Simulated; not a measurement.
One group Y is varied and pulled off as a radical: Y-Te(OH). Gas-phase values, no solvent. Each species was relaxed from one start; no search for lower structures was made at this level. In the def2 sets, heavy atoms carry core potentials. Strings in code marks are SMILES. Quantity: electronic energy of homolysis of the metal–ligand bond (relaxed doublet parts, no counterpoise, zero-point or spin–orbit term). Level 1: PBE-D3(BJ)/def2-TZVP // B3LYP-D3(BJ)/def2-SVP. Level 2: frozen-core CCSD(T)/def2-TZVPP // B3LYP-D3(BJ)/def2-SVP.

| case | level 1 (kcal/mol) | level 2 (kcal/mol) |
|---|---|---|
| tert-butyl: `CC(C)(C)[Te]O` (C–C–Te–O torsion 58°, C–Te–O–H torsion 94°) | 52.5 | 56.3 |
| isopropyl: `CC(C)[Te]O` (C–C–Te–O torsion -42°, C–Te–O–H torsion 94°) | 55.0 | withheld |
| trifluoromethyl: `O[Te]C(F)(F)F` (H–O–Te–C torsion 85°) | 55.0 | 54.0 |
| but-3-enyl: `C=CCC[Te]O` | 58.6 | 58.9 |
| 2,2,2-trifluoroethyl: `O[Te]CC(F)(F)F` (H–O–Te–C torsion -81°, O–Te–C–C torsion 80°) | 60.3 | 60.4 |
| vinyl: `C=C[Te]O` (C–C–Te–O torsion -3°, C–Te–O–H torsion -87°) | 69.4 | 68.7 |

**Question.** Fit level 2 = a + b·x to the 5 complete rows by least squares, with x = level 1 in kcal/mol. Give a, b and the rms residual, and predict the withheld value.

**Answer.** Means of the 5 rows: x̄ = 59.16, ȳ = 59.66 kcal/mol. Σ(x − x̄)² = 168.13 and Σ(x − x̄)(y − ȳ) = 139.76, so b = 0.831 and a = ȳ − b·x̄ = 10.50 kcal/mol. The rms residual is 1.41 kcal/mol. At x = 55 the line gives 56.2 kcal/mol. The run for isopropyl: `CC(C)[Te]O` (C–C–Te–O torsion -42°, C–Te–O–H torsion 94°) gave 56.8 kcal/mol, so the line is off by 0.6 kcal/mol, within twice the rms residual.

Codes: unnamed code.
